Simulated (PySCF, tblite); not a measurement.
# H12N3O+, an ion with solvent molecules as drawn: NMR shifts, interaction energy, spin-spin couplings and core binding energies, part 2 of 4

tblite 0.8.0 and PySCF 2.14.0. Atoms count from 0, parts from 1. Earlier steps stand in the parts before.

## 5. Counterpoise and decomposition: wB97M-D3(BJ)/def2-SVPD

The job: settings as JSON, then the geometry in Å.

```
{"job": {"kind": "inter", "xc": "wB97M-D3(BJ)", "basis": "def2-SVPD", "pairs": true}, "charge": 1, "multiplicity": 1, "parts": [{"atoms": "0-3", "charge": 1, "multiplicity": 1}, {"atoms": "4-7", "charge": 0, "multiplicity": 1}, {"atoms": "8-11", "charge": 0, "multiplicity": 1}, {"atoms": "12-15", "charge": 0, "multiplicity": 1}]}
O     -0.058169     0.348615    -0.084822
H     -1.266716    -0.507746    -0.594258
H     -0.026274     1.304567     0.243582
H      0.798936    -0.042903     0.102569
N     -2.087147    -1.094680    -0.957228
H     -2.229518    -1.894453    -0.340335
H     -2.937155    -0.531149    -0.944826
H     -1.894791    -1.437663    -1.963718
N      0.062515     2.888974     0.797859
H     -0.693628     3.135776     1.433428
H      0.928298     3.056649     1.307310
H      0.040370     3.569051     0.040390
N     -1.560074    -1.950012    -3.551131
H     -1.017581    -1.254407    -4.061377
H     -1.016959    -2.811757    -3.582595
H     -2.396374    -2.122588    -4.107300
```

Method: wB97M-D3(BJ)/def2-SVPD interaction energy, counterpoise and uncorrected, gas phase.

What it wrote:

```text
part 1, own basis, geometry of the cluster
coarse grid: 12600 points
cycle   1  E = -76.5268074559  dE =  1.456e-01  |g| = 3.067e-01  |ddm| = 1.459e+00
cycle   2  E = -76.5362048710  dE = -9.397e-03  |g| = 2.943e-01  |ddm| = 3.667e-01
cycle   3  E = -76.5513652565  dE = -1.516e-02  |g| = 3.474e-02  |ddm| = 1.616e-01
cycle   4  E = -76.5517252157  dE = -3.600e-04  |g| = 4.801e-03  |ddm| = 3.561e-02
cycle   5  E = -76.5517329088  dE = -7.693e-06  |g| = 1.013e-03  |ddm| = 4.558e-03
final grid: 27328 points
cycle   6  E = -76.5517202051  dE = -5.036e-07  |g| = 5.985e-04  |ddm| = 1.249e-03
cycle   7  E = -76.5517202729  dE = -6.783e-08  |g| = 6.470e-04  |ddm| = 7.891e-04
cycle   8  E = -76.5517203530  dE = -8.009e-08  |g| = 9.224e-05  |ddm| = 3.388e-04
cycle   9  E = -76.5517203684  dE = -1.541e-08  |g| = 3.142e-05  |ddm| = 2.936e-04
cycle  10  E = -76.5517203700  dE = -1.569e-09  |g| = 1.149e-05  |ddm| = 9.245e-05
cycle  11  E = -76.5517203702  dE = -2.573e-10  |g| = 5.794e-07  |ddm| = 5.251e-05
converged SCF energy = -76.5517203702

part 2, own basis, geometry of the cluster
coarse grid: 12536 points
cycle   1  E = -56.5060598233  dE = -1.877e-01  |g| = 2.705e-01  |ddm| = 1.789e+00
cycle   2  E = -56.5136246866  dE = -7.565e-03  |g| = 2.356e-01  |ddm| = 7.610e-01
cycle   3  E = -56.5250193035  dE = -1.139e-02  |g| = 2.089e-02  |ddm| = 2.321e-01
cycle   4  E = -56.5251341319  dE = -1.148e-04  |g| = 4.744e-03  |ddm| = 3.510e-02
cycle   5  E = -56.5251447908  dE = -1.066e-05  |g| = 6.641e-04  |ddm| = 1.976e-02
cycle   6  E = -56.5251451469  dE = -3.560e-07  |g| = 9.497e-05  |ddm| = 5.509e-03
final grid: 27112 points
cycle   7  E = -56.5251424172  dE = -1.196e-08  |g| = 3.848e-05  |ddm| = 1.423e-03
cycle   8  E = -56.5251424189  dE = -1.710e-09  |g| = 1.775e-05  |ddm| = 5.103e-04
cycle   9  E = -56.5251424192  dE = -3.252e-10  |g| = 1.287e-05  |ddm| = 1.994e-04
converged SCF energy = -56.5251424192

part 3, own basis, geometry of the cluster
coarse grid: 12536 points
cycle   1  E = -56.5081754332  dE = -1.387e-01  |g| = 2.817e-01  |ddm| = 1.831e+00
cycle   2  E = -56.5166633287  dE = -8.488e-03  |g| = 2.417e-01  |ddm| = 7.845e-01
cycle   3  E = -56.5285466601  dE = -1.188e-02  |g| = 2.096e-02  |ddm| = 2.410e-01
cycle   4  E = -56.5286593508  dE = -1.127e-04  |g| = 4.777e-03  |ddm| = 3.540e-02
cycle   5  E = -56.5286698382  dE = -1.049e-05  |g| = 6.122e-04  |ddm| = 1.975e-02
cycle   6  E = -56.5286701433  dE = -3.051e-07  |g| = 9.214e-05  |ddm| = 5.250e-03
final grid: 27112 points
cycle   7  E = -56.5286699234  dE = -1.048e-08  |g| = 3.814e-05  |ddm| = 6.371e-04
cycle   8  E = -56.5286699247  dE = -1.375e-09  |g| = 2.094e-05  |ddm| = 2.968e-04
cycle   9  E = -56.5286699250  dE = -2.343e-10  |g| = 1.239e-05  |ddm| = 8.053e-05
converged SCF energy = -56.5286699250

part 4, own basis, geometry of the cluster
coarse grid: 12536 points
cycle   1  E = -56.5081536957  dE = -1.401e-01  |g| = 2.815e-01  |ddm| = 1.828e+00
cycle   2  E = -56.5166605045  dE = -8.507e-03  |g| = 2.415e-01  |ddm| = 7.841e-01
cycle   3  E = -56.5285266980  dE = -1.187e-02  |g| = 2.110e-02  |ddm| = 2.411e-01
cycle   4  E = -56.5286402233  dE = -1.135e-04  |g| = 4.780e-03  |ddm| = 3.516e-02
cycle   5  E = -56.5286506917  dE = -1.047e-05  |g| = 6.069e-04  |ddm| = 1.957e-02
cycle   6  E = -56.5286509929  dE = -3.013e-07  |g| = 9.218e-05  |ddm| = 5.180e-03
final grid: 27112 points
cycle   7  E = -56.5286464416  dE = -1.111e-08  |g| = 3.647e-05  |ddm| = 1.343e-03
cycle   8  E = -56.5286464431  dE = -1.522e-09  |g| = 1.519e-05  |ddm| = 4.556e-04
cycle   9  E = -56.5286464434  dE = -2.949e-10  |g| = 8.728e-06  |ddm| = 2.132e-04
converged SCF energy = -56.5286464434

part 1, own basis, relaxed alone
coarse grid: 12600 points
cycle   1  E = -76.6394421287  dE =  3.478e-01  |g| = 2.637e-01  |ddm| = 1.568e+00
cycle   2  E = -76.6572478614  dE = -1.781e-02  |g| = 8.012e-02  |ddm| = 2.999e-01
cycle   3  E = -76.6581425498  dE = -8.947e-04  |g| = 4.166e-02  |ddm| = 6.206e-02
cycle   4  E = -76.6584309537  dE = -2.884e-04  |g| = 8.605e-03  |ddm| = 2.800e-02
cycle   5  E = -76.6584443099  dE = -1.336e-05  |g| = 6.105e-04  |ddm| = 4.604e-03
cycle   6  E = -76.6584444267  dE = -1.168e-07  |g| = 4.450e-05  |ddm| = 8.955e-04
final grid: 27328 points
cycle   7  E = -76.6584334418  dE = -2.099e-09  |g| = 4.510e-05  |ddm| = 2.830e-04
cycle   8  E = -76.6584334420  dE = -1.267e-10  |g| = 4.248e-05  |ddm| = 5.649e-05
cycle   9  E = -76.6584334422  dE = -2.962e-10  |g| = 1.999e-06  |ddm| = 2.218e-05
converged SCF energy = -76.6584334422

part 2, own basis, relaxed alone
coarse grid: 12536 points
cycle   1  E = -56.5082403707  dE = -1.347e-01  |g| = 2.821e-01  |ddm| = 1.839e+00
cycle   2  E = -56.5166658667  dE = -8.425e-03  |g| = 2.423e-01  |ddm| = 7.836e-01
cycle   3  E = -56.5285973308  dE = -1.193e-02  |g| = 2.053e-02  |ddm| = 2.405e-01
cycle   4  E = -56.5287075933  dE = -1.103e-04  |g| = 4.766e-03  |ddm| = 3.580e-02
cycle   5  E = -56.5287181326  dE = -1.054e-05  |g| = 6.281e-04  |ddm| = 2.005e-02
cycle   6  E = -56.5287184485  dE = -3.159e-07  |g| = 9.163e-05  |ddm| = 5.378e-03
final grid: 27112 points
cycle   7  E = -56.5287110620  dE = -9.957e-09  |g| = 3.724e-05  |ddm| = 6.264e-04
cycle   8  E = -56.5287110633  dE = -1.363e-09  |g| = 1.969e-05  |ddm| = 3.034e-04
cycle   9  E = -56.5287110636  dE = -2.335e-10  |g| = 1.236e-05  |ddm| = 9.519e-05
converged SCF energy = -56.5287110636

part 3, own basis, relaxed alone: E = -56.5287110636 (as before)

part 4, own basis, relaxed alone: E = -56.5287110636 (as before)

cluster
final grid: 108648 points
cycle   1  E = -246.3851322831  dE = -2.566e-01  |g| = 2.196e-01  |ddm| = 3.368e+00
cycle   2  E = -246.3994275839  dE = -1.430e-02  |g| = 1.085e-01  |ddm| = 7.616e-01
cycle   3  E = -246.4019832963  dE = -2.556e-03  |g| = 4.061e-02  |ddm| = 1.488e-01
cycle   4  E = -246.4024326350  dE = -4.493e-04  |g| = 1.170e-02  |ddm| = 7.823e-02
cycle   5  E = -246.4024779628  dE = -4.533e-05  |g| = 4.018e-03  |ddm| = 2.630e-02
cycle   6  E = -246.4024811639  dE = -3.201e-06  |g| = 6.927e-04  |ddm| = 4.550e-03
cycle   7  E = -246.4024813759  dE = -2.120e-07  |g| = 2.270e-04  |ddm| = 3.123e-03
cycle   8  E = -246.4024813901  dE = -1.422e-08  |g| = 8.131e-05  |ddm| = 7.514e-04
cycle   9  E = -246.4024813922  dE = -2.096e-09  |g| = 1.470e-05  |ddm| = 3.242e-04
cycle  10  E = -246.4024813923  dE = -1.679e-10  |g| = 3.972e-06  |ddm| = 1.571e-04
converged SCF energy = -246.4024813923

part 1 in the basis of the cluster
final grid: 108648 points
cycle   1  E = -76.5526944923  dE = -9.843e-04  |g| = 5.218e-03  |ddm| = 8.849e-01
cycle   2  E = -76.5527039399  dE = -9.448e-06  |g| = 6.119e-04  |ddm| = 9.335e-02
cycle   3  E = -76.5527040985  dE = -1.586e-07  |g| = 3.499e-05  |ddm| = 1.113e-02
cycle   4  E = -76.5527040991  dE = -5.844e-10  |g| = 1.708e-05  |ddm| = 2.059e-04
converged SCF energy = -76.5527040991

part 2 in the basis of the cluster
final grid: 108648 points
cycle   1  E = -56.5271660307  dE = -2.025e-03  |g| = 9.918e-03  |ddm| = 1.690e+00
cycle   2  E = -56.5272276919  dE = -6.166e-05  |g| = 2.206e-03  |ddm| = 3.754e-01
cycle   3  E = -56.5272312651  dE = -3.573e-06  |g| = 1.581e-03  |ddm| = 9.837e-02
cycle   4  E = -56.5272318344  dE = -5.693e-07  |g| = 1.725e-04  |ddm| = 9.555e-03
cycle   5  E = -56.5272318666  dE = -3.213e-08  |g| = 2.571e-05  |ddm| = 5.351e-03
cycle   6  E = -56.5272318673  dE = -6.956e-10  |g| = 5.251e-06  |ddm| = 2.383e-04
converged SCF energy = -56.5272318673

part 3 in the basis of the cluster
final grid: 108648 points
cycle   1  E = -56.5299594116  dE = -1.290e-03  |g| = 8.437e-03  |ddm| = 1.764e+00
cycle   2  E = -56.5300101731  dE = -5.076e-05  |g| = 2.206e-03  |ddm| = 4.251e-01
cycle   3  E = -56.5300132878  dE = -3.115e-06  |g| = 1.753e-03  |ddm| = 1.101e-01
cycle   4  E = -56.5300139857  dE = -6.979e-07  |g| = 1.341e-04  |ddm| = 1.422e-02
cycle   5  E = -56.5300140073  dE = -2.161e-08  |g| = 2.082e-05  |ddm| = 3.937e-03
cycle   6  E = -56.5300140078  dE = -4.970e-10  |g| = 4.385e-06  |ddm| = 8.798e-05
converged SCF energy = -56.5300140078

part 4 in the basis of the cluster
final grid: 108648 points
cycle   1  E = -56.5298530786  dE = -1.207e-03  |g| = 8.082e-03  |ddm| = 1.672e+00
cycle   2  E = -56.5298999109  dE = -4.683e-05  |g| = 2.095e-03  |ddm| = 3.830e-01
cycle   3  E = -56.5299028254  dE = -2.914e-06  |g| = 1.642e-03  |ddm| = 1.030e-01
cycle   4  E = -56.5299034406  dE = -6.152e-07  |g| = 1.313e-04  |ddm| = 1.346e-02
cycle   5  E = -56.5299034610  dE = -2.041e-08  |g| = 2.001e-05  |ddm| = 4.740e-03
cycle   6  E = -56.5299034614  dE = -4.624e-10  |g| = 4.655e-06  |ddm| = 1.103e-04
converged SCF energy = -56.5299034614

parts 1 and 2 in the basis of the cluster
final grid: 108648 points
cycle   1  E = -133.2668922158  dE = -2.097e-01  |g| = 2.071e-01  |ddm| = 2.342e+00
cycle   2  E = -133.2782378906  dE = -1.135e-02  |g| = 1.085e-01  |ddm| = 5.120e-01
cycle   3  E = -133.2806902067  dE = -2.452e-03  |g| = 3.428e-02  |ddm| = 1.201e-01
cycle   4  E = -133.2810065227  dE = -3.163e-04  |g| = 8.843e-03  |ddm| = 5.772e-02
cycle   5  E = -133.2810314295  dE = -2.491e-05  |g| = 3.293e-03  |ddm| = 1.560e-02
cycle   6  E = -133.2810334339  dE = -2.004e-06  |g| = 4.720e-04  |ddm| = 2.930e-03
cycle   7  E = -133.2810335331  dE = -9.923e-08  |g| = 7.562e-05  |ddm| = 1.465e-03
cycle   8  E = -133.2810335358  dE = -2.698e-09  |g| = 1.143e-05  |ddm| = 2.153e-04
cycle   9  E = -133.2810335359  dE = -1.079e-10  |g| = 2.316e-06  |ddm| = 5.918e-05
converged SCF energy = -133.2810335359

parts 1 and 3 in the basis of the cluster
final grid: 108648 points
cycle   1  E = -133.1355537535  dE = -3.585e-02  |g| = 6.960e-02  |ddm| = 1.936e+00
cycle   2  E = -133.1384032031  dE = -2.849e-03  |g| = 3.299e-02  |ddm| = 4.096e-01
cycle   3  E = -133.1387613244  dE = -3.581e-04  |g| = 1.826e-02  |ddm| = 6.330e-02
cycle   4  E = -133.1388884610  dE = -1.271e-04  |g| = 5.294e-03  |ddm| = 3.802e-02
cycle   5  E = -133.1389022746  dE = -1.381e-05  |g| = 2.198e-03  |ddm| = 9.037e-03
cycle   6  E = -133.1389042717  dE = -1.997e-06  |g| = 7.467e-04  |ddm| = 3.952e-03
cycle   7  E = -133.1389048008  dE = -5.291e-07  |g| = 1.296e-04  |ddm| = 3.593e-03
cycle   8  E = -133.1389048261  dE = -2.527e-08  |g| = 3.098e-05  |ddm| = 5.806e-04
cycle   9  E = -133.1389048271  dE = -1.051e-09  |g| = 8.544e-06  |ddm| = 1.805e-04
cycle  10  E = -133.1389048272  dE = -1.226e-10  |g| = 4.077e-06  |ddm| = 4.181e-05
converged SCF energy = -133.1389048272

parts 1 and 4 in the basis of the cluster
final grid: 108648 points
cycle   1  E = -133.1013843352  dE = -7.038e-03  |g| = 2.937e-02  |ddm| = 1.874e+00
cycle   2  E = -133.1031308382  dE = -1.747e-03  |g| = 2.319e-02  |ddm| = 3.738e-01
cycle   3  E = -133.1036670026  dE = -5.362e-04  |g| = 1.197e-02  |ddm| = 5.881e-02
cycle   4  E = -133.1041959064  dE = -5.289e-04  |g| = 8.590e-03  |ddm| = 9.636e-02
cycle   5  E = -133.1042658749  dE = -6.997e-05  |g| = 1.458e-03  |ddm| = 3.922e-02
cycle   6  E = -133.1042669386  dE = -1.064e-06  |g| = 6.096e-04  |ddm| = 1.563e-02
cycle   7  E = -133.1042673337  dE = -3.951e-07  |g| = 1.876e-04  |ddm| = 2.759e-03
cycle   8  E = -133.1042673460  dE = -1.237e-08  |g| = 9.686e-05  |ddm| = 9.505e-04
cycle   9  E = -133.1042673495  dE = -3.410e-09  |g| = 1.636e-05  |ddm| = 3.547e-04
cycle  10  E = -133.1042673497  dE = -2.764e-10  |g| = 3.403e-06  |ddm| = 2.119e-04
converged SCF energy = -133.1042673497

parts 2 and 3 in the basis of the cluster
final grid: 108648 points
cycle   1  E = -113.0554170789  dE = -3.273e-03  |g| = 1.373e-02  |ddm| = 2.460e+00
cycle   2  E = -113.0555198042  dE = -1.027e-04  |g| = 5.095e-03  |ddm| = 5.830e-01
cycle   3  E = -113.0555269895  dE = -7.185e-06  |g| = 3.708e-03  |ddm| = 1.250e-01
cycle   4  E = -113.0555303045  dE = -3.315e-06  |g| = 2.417e-04  |ddm| = 4.868e-02
cycle   5  E = -113.0555303797  dE = -7.527e-08  |g| = 9.660e-05  |ddm| = 9.645e-03
cycle   6  E = -113.0555303870  dE = -7.300e-09  |g| = 4.444e-05  |ddm| = 1.578e-03
cycle   7  E = -113.0555303882  dE = -1.109e-09  |g| = 1.693e-05  |ddm| = 2.628e-04
cycle   8  E = -113.0555303884  dE = -2.127e-10  |g| = 1.588e-06  |ddm| = 9.268e-05
converged SCF energy = -113.0555303884

parts 2 and 4 in the basis of the cluster
final grid: 108648 points
cycle   1  E = -113.0530881199  dE = -1.761e-02  |g| = 4.883e-02  |ddm| = 2.440e+00
cycle   2  E = -113.0541653200  dE = -1.077e-03  |g| = 2.651e-02  |ddm| = 6.120e-01
cycle   3  E = -113.0543427530  dE = -1.774e-04  |g| = 1.168e-02  |ddm| = 1.255e-01
cycle   4  E = -113.0543886440  dE = -4.589e-05  |g| = 1.038e-03  |ddm| = 9.728e-02
cycle   5  E = -113.0543893366  dE = -6.926e-07  |g| = 4.936e-04  |ddm| = 9.031e-03
cycle   6  E = -113.0543894126  dE = -7.594e-08  |g| = 2.322e-04  |ddm| = 1.817e-03
cycle   7  E = -113.0543894279  dE = -1.530e-08  |g| = 2.030e-05  |ddm| = 7.421e-04
cycle   8  E = -113.0543894282  dE = -3.770e-10  |g| = 3.441e-06  |ddm| = 3.178e-04
converged SCF energy = -113.0543894282

parts 3 and 4 in the basis of the cluster
final grid: 108648 points
cycle   1  E = -113.0593467927  dE = -2.481e-03  |g| = 1.187e-02  |ddm| = 2.439e+00
cycle   2  E = -113.0594422474  dE = -9.545e-05  |g| = 3.544e-03  |ddm| = 5.767e-01
cycle   3  E = -113.0594480583  dE = -5.811e-06  |g| = 2.953e-03  |ddm| = 1.422e-01
cycle   4  E = -113.0594500813  dE = -2.023e-06  |g| = 1.914e-04  |ddm| = 3.112e-02
cycle   5  E = -113.0594501271  dE = -4.580e-08  |g| = 4.236e-05  |ddm| = 7.056e-03
cycle   6  E = -113.0594501288  dE = -1.709e-09  |g| = 1.329e-05  |ddm| = 3.777e-04
cycle   7  E = -113.0594501291  dE = -2.314e-10  |g| = 2.525e-06  |ddm| = 1.055e-04
converged SCF energy = -113.0594501291

Interaction energy (kcal/mol)
  counterpoise     -168.132
  uncorrected      -171.700
  dispersion part    -3.330
  deformation        69.153
  binding           -98.979

Decomposition of the uncorrected value (kcal/mol)
  electrostatic    -110.913
  Pauli             114.437
  orbital          -171.895
  dispersion         -3.330

Charge of each part in the cluster: 0.699 0.147 0.039 0.114

Pairs (kcal/mol): 1-2 -127.165, 1-3 -36.305, 1-4 -13.819, 2-3 1.018, 2-4 0.632, 3-4 0.283
  two-body sum -175.355, many-body rest 7.223
```

It took 2 min on 1 thread of Intel Xeon Platinum 8488C, shared host; peak memory 0.79 GiB.

Contacts at this geometry (a selection, picked against the atoms' radii; other short pairs can be missing):

```
   atoms  distance (Å)  kind (by distance and angle)  angle (°)
 H1···N4          1.07              bonding distance          –
 H2···N8          1.68                 hydrogen bond        179
H7···N12          1.70                 hydrogen bond        179
```

The decomposition goes in steps from the parts' own densities: electrostatics between them unchanged, then the rise on making their orbitals orthogonal (called Pauli here; it holds the exchange-correlation between the parts too, so it can be small or negative at long range), then orbital relaxation, then the dispersion term. Charges of the parts share the cluster's density out in proportion to the parts' own densities.

The SCF energies in the log hold no dispersion term; the tabulated energies do.

The parts:

```
part  SMILES  deformation (kcal/mol)  HOMO alone (eV)  charge in the cluster (e)
   1  [OH3+]                   66.84           -23.37                      0.699
   2       N                    2.24           -10.26                      0.147
   3       N                    0.03           -10.26                      0.039
   4       N                    0.04           -10.26                      0.114
```

At this geometry H1 has moved to N4 of another part (1.07 Å), so this energy is mostly that of cutting a chemical bond between strained fragments, not an intermolecular interaction.

(Continued in part 3 of 4.)
